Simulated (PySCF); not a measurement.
Isomers of C6H8, mass 80.063 u with the commonest isotopes. The calculation used PBE0/def2-SVPD in PySCF (dipole) on a GFN2-xTB geometry, gas phase. One conformer each, none proved a minimum here; rigid rotors.

Question: Order these by rotational constant B, largest first.
A. `[CH2:1]=[C:2]([CH3:3])[C:4]1=[CH:5][CH2:6]1` with C1–C2–C4–C5 180°
B. 1-hexen-3-yne (`C=CC#CCC`)
C. `C#C[C@@H]1C[C@@H]1C`
D. `[CH:1]#[C:2]/[CH:3]=[CH:4]\[CH2:5][CH3:6]` with C3–C4–C5–C6 122°

Answer: C (2931 MHz), A (2813 MHz), D (2004 MHz), B (1469 MHz).

Question: Order these by rotational constant C, smallest first.
A. 1-hexen-3-yne, `C=CC#CCC`
B. `[CH2:1]=[C:2]([CH3:3])[C:4]1=[CH:5][CH2:6]1` with C1–C2–C4–C5 180°
C. `[CH:1]#[C:2]/[CH:3]=[CH:4]\[CH2:5][CH3:6]` with C3–C4–C5–C6 122°
D. `C#C[C@@H]1C[C@@H]1C`

Answer: A (1331 MHz), C (1709 MHz), B (2047 MHz), D (2284 MHz).

Question: Order these by dipole moment, smallest first.
A. `[CH:1]#[C:2]/[CH:3]=[CH:4]\[CH2:5][CH3:6]` with C3–C4–C5–C6 122°
B. 1-hexen-3-yne, `C=CC#CCC`
C. `C#C[C@@H]1C[C@@H]1C`

Answer: B (0.67 D), A (0.86 D), C (0.99 D).

```tsv
SMILES	point group	Ia (u·Å²)	Ib (u·Å²)	Ic (u·Å²)	κ	μa (D)	μb (D)	μc (D)
C=CC#CCC	Cs	41.97	343.99	379.66	-0.97	0.66	0.09	0.00
C#C[C@@H]1C[C@@H]1C	C1	82.99	172.41	221.28	-0.66	0.98	0.16	0.07
C=C(C)C1=CC1	Cs	73.68	179.67	246.93	-0.68	0.56	0.53	0.00
C#C/C=C\CC	C1	66.44	252.20	295.77	-0.90	0.85	0.02	0.13
```

Cost: 4 timed runs behind this (TDDFT PBE0/def2-SVPD; inputs of 14 atoms) took 18 to 49 s of wall time each, on one thread of Intel Xeon at 2.6 GHz or Intel Xeon at 2.7 GHz (where recorded). Some hosts were shared, so the times are rough.
